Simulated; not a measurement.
1T (CdI2-type) ZrSe2, treated with r²SCAN+rVV10 (plane waves, PAW).

Settings: plane-wave cutoff 600 eV, 12×12×6 k mesh (along the axes of the cell as run), scalar-relativistic PAW data made under PBE.

Computed at the level's own relaxed cell.

```
ZrSe2
1.0
    3.78824     0.00000     0.00000
   -1.89412     3.28071     0.00000
    0.00000     0.00000     6.18343
Zr Se
1 2
Direct
  0.00000   0.00000   0.00000
  0.33333   0.66667   0.25368
  0.66667   0.33333   0.74632
```

Problem. Give the elastic tensor (Voigt notation, GPa, ions relaxed, in the Cartesian axes of the cell as printed).

Solution. 
```
  118.1    24.5     8.9    -3.3     0.0     0.0
   24.5   118.1     8.9     3.3     0.0     0.0
    8.9     8.9    37.8     0.0     0.0     0.0
   -3.3     3.3     0.0    11.3     0.0     0.0
    0.0     0.0     0.0     0.0    11.3    -3.3
    0.0     0.0     0.0     0.0    -3.3    46.8
```

Static lattice: no zero-point or thermal effects.
